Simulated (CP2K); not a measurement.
# BH2ClO (SMILES OBCl): BLYP-D3(BJ)/DZVP-MOLOPT-SR-GTH (core potential)

What is the energy change on altering one bond length of BH2ClO at BLYP-D3(BJ)/DZVP-MOLOPT-SR-GTH (core potential)? 

The results are computed with CP2K 2026.2.

**1. The system as given**

BH2ClO: 5 atoms, total charge 0, spin state singlet. As SMILES, `OBCl`. The coordinates come from a PBE0-D4/def2-TZVP relaxation. This is one conformer, not always the lowest.

Bond lengths: O1–B2 1.340 Å, B2–Cl3 1.766 Å, O1–H4 0.963 Å, B2–H5 1.189 Å. Angles: O1–B2–Cl3 121.0°, O1–B2–H5 119.8°, Cl3–B2–H5 119.2°, B2–O1–H4 113.9°.

**2. A single-point energy at BLYP-D3(BJ)/DZVP-MOLOPT-SR-GTH (core potential)**

File run.inp:

```
&GLOBAL
 PROJECT_NAME run
 RUN_TYPE ENERGY
 PRINT_LEVEL MEDIUM
&END GLOBAL

&FORCE_EVAL
 METHOD QUICKSTEP
 &DFT
  BASIS_SET_FILE_NAME BASIS_MOLOPT
  POTENTIAL_FILE_NAME GTH_POTENTIALS
  ! Quickstep
  &QS
   METHOD GPW
   EPS_DEFAULT 1.0E-10
  &END QS
  &MGRID
   CUTOFF 400
   REL_CUTOFF 50
   NGRIDS 4
  &END MGRID
  ! isolated system
  &POISSON
   PERIODIC NONE
   POISSON_SOLVER MULTIPOLE
  &END POISSON
  &SCF
   SCF_GUESS ATOMIC
   EPS_SCF 1.0E-06
   MAX_SCF 100
   ADDED_MOS 3
   &DIAGONALIZATION
    ALGORITHM STANDARD
   &END DIAGONALIZATION
   &MIXING
    METHOD BROYDEN_MIXING
    ALPHA 0.2
    NBUFFER 4
   &END MIXING
  &END SCF
  &XC
   &XC_FUNCTIONAL BLYP
   &END XC_FUNCTIONAL
   &VDW_POTENTIAL
    POTENTIAL_TYPE PAIR_POTENTIAL
    &PAIR_POTENTIAL
     TYPE DFTD3(BJ)
     PARAMETER_FILE_NAME dftd3.dat
     REFERENCE_FUNCTIONAL BLYP
     R_CUTOFF 15
    &END PAIR_POTENTIAL
   &END VDW_POTENTIAL
  &END XC
  &PRINT
   &MOMENTS
    PERIODIC F
    REFERENCE COM
    MAX_MOMENT 1
   &END MOMENTS
   &MO ON
    ENERGIES T
    OCCUPATION_NUMBERS T
    NDIGITS 6
    &EACH
     QS_SCF 0
    &END EACH
    ADD_LAST NUMERIC
   &END MO
   &HIRSHFELD OFF
   &END HIRSHFELD
  &END PRINT
 &END DFT
 ! structure
 &SUBSYS
  ! box in angstrom
  &CELL
   ABC 9.7 9.3 8
   PERIODIC NONE
  &END CELL
  &COORD
   UNIT bohr
   O     -1.6314006    -1.1689846    -0.0054802
   B      0.7162062    -0.2592704     0.2605932
   Cl     1.4902380     2.8270303    -0.7470087
   H     -2.7924483     0.0022677    -0.7742208
   H      2.3117020    -1.5403158     1.1878818
  &END COORD
  &TOPOLOGY
   &CENTER_COORDINATES
   &END CENTER_COORDINATES
  &END TOPOLOGY
  &KIND O
   BASIS_SET DZVP-MOLOPT-SR-GTH-q6
   POTENTIAL GTH-BLYP-q6
  &END KIND
  &KIND B
   BASIS_SET DZVP-MOLOPT-SR-GTH-q3
   POTENTIAL GTH-BLYP-q3
  &END KIND
  &KIND Cl
   BASIS_SET DZVP-MOLOPT-SR-GTH-q7
   POTENTIAL GTH-BLYP-q7
  &END KIND
  &KIND H
   BASIS_SET DZVP-MOLOPT-SR-GTH-q1
   POTENTIAL GTH-BLYP-q1
  &END KIND
 &END SUBSYS
&END FORCE_EVAL
```

Command:

```sh
$ OMP_NUM_THREADS=1 cp2k.psmp run.inp > run.out
```

Standard output:

```text
CP2K| version string:                                       CP2K version 2026.2
[...]
 GLOBAL| Method name                                                        CP2K
[...]
 GLOBAL| Run type                                                         ENERGY
[...]
 DFT| Spin restricted Kohn-Sham (RKS) calculation                            RKS
 DFT| Multiplicity                                                             1
[...]
 DFT| Charge                                                                   0
[...]
 FUNCTIONAL| BECKE88:
 FUNCTIONAL| LYP:
[...]
 QS| Method:                                                                 GPW
[...]
 QS| Density cutoff [a.u.]:                                                200.0
[...]
 QS| Relative density cutoff [a.u.]:                                        25.0
[...]
                             - Atoms:                                          5
[...]
                             - Spherical basis functions:                     49
[...]
 Number of electrons:                                                         18
[...]
     1 NoMix/Diag. 0.20E+00    0.6     1.28891774       -34.7125540998 -3.47E+01
[...]
    23 Broy./Diag. 0.20E+00    0.7     0.00000097       -35.0286886928 -1.31E-05
  *** SCF run converged in    23 steps ***
[...]
  Overlap energy of the core charge distribution:               0.00000393240610
  Self energy of the core charge distribution:                -84.24123120615299
  Core Hamiltonian energy:                                     22.79382018134255
  Hartree energy:                                              34.58063051291208
  Exchange-correlation energy:                                 -8.15627893907707
  Dispersion energy:                                           -0.00563317418367
  Total energy:                                               -35.02868869275301
[...]
                     Mulliken Population Analysis
 #  Atom  Element  Kind  Atomic population                           Net charge
       1     O        1          6.166516                             -0.166516
       2     B        2          2.910126                              0.089874
       3     Cl       3          7.139297                             -0.139297
       4     H        4          0.847821                              0.152179
       5     H        4          0.936240                              0.063760
 # Total charge                             18.000000                 -0.000000
[...]
  Dipole moment [Debye]
    X= -0.1007193E+01 Y=  0.2737152E+00 Z= -0.3734796E+00  Total=      1.1085323
 ENERGY| Total FORCE_EVAL ( QS ) energy [hartree]            -35.028688692753008
[...]
```

Run time: 17 s. Hardware: 1 thread of Arm Neoverse V2, shared host; peak memory 0.93 GiB.

**3. The distorted shape at the same level**

File mol.inp:

```
&FORCE_EVAL
 METHOD QUICKSTEP
 &DFT
  BASIS_SET_FILE_NAME BASIS_MOLOPT
  POTENTIAL_FILE_NAME GTH_POTENTIALS
  &QS
   METHOD GPW
   EPS_DEFAULT 1.0E-10
  &END QS
  ! real-space grids
  &MGRID
   CUTOFF 400
   REL_CUTOFF 50
   NGRIDS 4
  &END MGRID
  ! no periodic images
  &POISSON
   PERIODIC NONE
   POISSON_SOLVER MULTIPOLE
  &END POISSON
  ! self-consistent field
  &SCF
   SCF_GUESS ATOMIC
   EPS_SCF 1.0E-06
   MAX_SCF 50
   &OT
    MINIMIZER DIIS
    PRECONDITIONER FULL_ALL
   &END OT
   &OUTER_SCF
    EPS_SCF 1.0E-06
    MAX_SCF 10
   &END OUTER_SCF
  &END SCF
  ! exchange and correlation
  &XC
   &XC_FUNCTIONAL BLYP
   &END XC_FUNCTIONAL
   &VDW_POTENTIAL
    POTENTIAL_TYPE PAIR_POTENTIAL
    &PAIR_POTENTIAL
     TYPE DFTD3(BJ)
     PARAMETER_FILE_NAME dftd3.dat
     REFERENCE_FUNCTIONAL BLYP
     R_CUTOFF 15
    &END PAIR_POTENTIAL
   &END VDW_POTENTIAL
  &END XC
  &PRINT
   &MOMENTS
    PERIODIC F
    REFERENCE COM
    MAX_MOMENT 1
   &END MOMENTS
   &MO_CUBES
    NLUMO 3
    NHOMO -1
    WRITE_CUBE F
   &END MO_CUBES
   &HIRSHFELD OFF
   &END HIRSHFELD
  &END PRINT
 &END DFT
 &SUBSYS
  &CELL
   ABC 10.1 9.7 8.3
   PERIODIC NONE
  &END CELL
  &COORD
   O      4.102810     4.060437     3.914966
   B      5.345110     4.541837     4.055766
   Cl     5.754710     6.175037     3.522566
   H      3.488410     4.680237     3.508166
   H      6.611590     3.524963     4.791834
  &END COORD
  &KIND O
   BASIS_SET DZVP-MOLOPT-SR-GTH-q6
   POTENTIAL GTH-BLYP-q6
  &END KIND
  &KIND B
   BASIS_SET DZVP-MOLOPT-SR-GTH-q3
   POTENTIAL GTH-BLYP-q3
  &END KIND
  &KIND Cl
   BASIS_SET DZVP-MOLOPT-SR-GTH-q7
   POTENTIAL GTH-BLYP-q7
  &END KIND
  &KIND H
   BASIS_SET DZVP-MOLOPT-SR-GTH-q1
   POTENTIAL GTH-BLYP-q1
  &END KIND
 &END SUBSYS
&END FORCE_EVAL
&GLOBAL
 PROJECT mol
 RUN_TYPE ENERGY
 PRINT_LEVEL MEDIUM
&END GLOBAL
```

Command:

```sh
$ OMP_NUM_THREADS=1 cp2k.psmp -i mol.inp > mol.out 2>&1
```

Standard output:

```text
CP2K| version string:                                       CP2K version 2026.2
[...]
 GLOBAL| Method name                                                        CP2K
[...]
 GLOBAL| Run type                                                         ENERGY
[...]
 DFT| Spin restricted Kohn-Sham (RKS) calculation                            RKS
 DFT| Multiplicity                                                             1
[...]
 DFT| Charge                                                                   0
[...]
 FUNCTIONAL| BECKE88:
 FUNCTIONAL| LYP:
[...]
 QS| Method:                                                                 GPW
[...]
 QS| Density cutoff [a.u.]:                                                200.0
[...]
 QS| Relative density cutoff [a.u.]:                                        25.0
[...]
                             - Atoms:                                          5
[...]
                             - Spherical basis functions:                     49
[...]
 Number of electrons:                                                         18
[...]
     1 OT DIIS     0.15E+00    0.6     0.36197924       -31.9737159165 -3.20E+01
[...]
    43 OT DIIS     0.15E+00    0.6     0.00000080       -34.9577763615 -1.96E-11
  *** SCF run converged in    43 steps ***
[...]
  Overlap energy of the core charge distribution:               0.00000171874542
  Self energy of the core charge distribution:                -84.24123120615299
  Core Hamiltonian energy:                                     22.55412777231987
  Hartree energy:                                              34.78329067151572
  Exchange-correlation energy:                                 -8.04720528832102
  Dispersion energy:                                           -0.00676002959504
  Total energy:                                               -34.95777636148804
[...]
                     Mulliken Population Analysis
 #  Atom  Element  Kind  Atomic population                           Net charge
       1     O        1          6.137133                             -0.137133
       2     B        2          3.083002                             -0.083002
       3     Cl       3          7.108328                             -0.108328
       4     H        4          0.840010                              0.159990
       5     H        4          0.831526                              0.168474
 # Total charge                             18.000000                 -0.000000
[...]
  Dipole moment [Debye]
    X= -0.1298739E+01 Y=  0.6205176E+00 Z= -0.5908260E+00  Total=      1.5559054
[...]
 HOMO - LUMO gap [eV] :    5.567716
 ENERGY| Total FORCE_EVAL ( QS ) energy [hartree]            -34.957776361488044
[...]
```

It took 29 s on 1 thread of Arm Neoverse V2, shared host; peak memory 0.67 GiB.

**4. What came out**

At BLYP-D3(BJ)/DZVP-MOLOPT-SR-GTH (core potential):

| quantity | value |
| --- | --- |
| first shape: total energy | -35.02869 Eh |
| first shape: dipole moment | 1.11 D |
| first shape: HOMO energy | -7.41 eV |
| first shape: LUMO energy | -1.08 eV |
| first shape: HOMO–LUMO gap | 6.33 eV |
| first shape: dispersion energy | -14.79 kJ/mol |
| distorted shape: total energy | -34.95778 Eh |
| distorted shape: dipole moment | 1.56 D |
| distorted shape: HOMO energy | -6.73 eV |
| distorted shape: LUMO energy | -1.16 eV |
| distorted shape: HOMO–LUMO gap | 5.57 eV |
| distorted shape: dispersion energy | -17.75 kJ/mol |
| energy change with the B2–H5 bond stretched from 1.189 to 1.783 Å | 1.930 eV |

With the B2–H5 bond stretched from 1.189 to 1.783 Å the energy rises by 1.93 eV (186 kJ/mol). The first shape isn't relaxed at this level, so the change isn't measured from a minimum.
